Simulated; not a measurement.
Geometry (Å), basis cc-pV(T+d)Z:
```xyz
3

O      0.00000     0.00000    -1.69737
C      0.00000     0.00000    -0.56804
S      0.00000     0.00000     1.06170
```

Output of a run of the program:

```
WARN dft: RAYON_NUM_THREADS=1 ignored (pool sized by the plan → 1); use --threads N
Functional definition: PBE
integrals: 0.06 GiB planned
600 factors; integrals over basis functions are off by at most 1.3e-3 eV
mean field: 0.25 GiB planned
mean field evaluation 1: about -13875.8273 eV, gradient 7.9e1 eV
mean field evaluation 2: about -13875.8213 eV, gradient 7.9e1 eV
mean field evaluation 4: about -13898.5471 eV, gradient 2.9e1 eV
mean field evaluation 8: about -13902.5098 eV, gradient 2.6e-1 eV
mean field evaluation 16: about -13902.5076 eV, gradient 3.4e-4 eV
mean field evaluation 32: about -13902.5079 eV, gradient 1.8e-1 eV
mean field -13902.50762466 eV, -510.9077317480 hartree, gradient 3.6e-6 eV, S^2 0.755273; 1 other end points of the search recorded, 0 dependent functions left out
7 core orbitals not correlated
reference -13876.07735323 eV, -509.9364371881 hartree; 8, 7 occupied and 84, 85 virtual orbitals, 600 factors
Total energy: -13897.84217500 eV, -510.7362796355 hartree
```

Q: Write an input that produces this run.

A: One answer among several that fit: 
```yaml
crystal:
  periodic: [false, false, false]
  atoms:
    - {symbol: O, position_ang: [-0.00000000, -0.00000000, -1.69736936]}
    - {symbol: C, position_ang: [-0.00000000, -0.00000000, -0.56804329]}
    - {symbol: S, position_ang: [0.00000000, 0.00000000, 1.06170091]}
basis:
  gaussian:
    orbitals: cc-pV_T+d_Z.json
hamiltonian:
  xc: pbe
total_charge: 1
magnetization: {spin_polarized: true, initial_magnetization: 1}
correlation: {method: rpa, electrons: outside_noble_gas}
``` A basis named .json is the Basis Set Exchange file of that set.

Keys are those of the program.
